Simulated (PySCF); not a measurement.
Constitutional and geometric isomers with formula C4H6. Isolated molecules, 0 K electronic values unless said otherwise. One relaxed conformer stands for each flexible species; it need not be the lowest. Strings in code marks are SMILES.

Computed with PySCF with PBE-D3(BJ)/def2-TZVP // B3LYP-D3(BJ)/def2-TZVP. 

```tsv
species	dipole moment (D)	LUMO (eV)	HOMO–LUMO gap (eV)
`[C@H]12[C@H](C1)C2`	?	0.96	6.77
`CC1C=C1`	0.35	?	5.13
`CC#CC`	?	0.65	6.57
`C#CCC`	0.86	0.05	6.49
```

**Question.** What belongs in the gaps?

**Answer.** 
- `[C@H]12[C@H](C1)C2`, dipole moment (D): 0.72
- `CC1C=C1`, LUMO (eV): -0.95
- `CC#CC`, dipole moment (D): 0.00
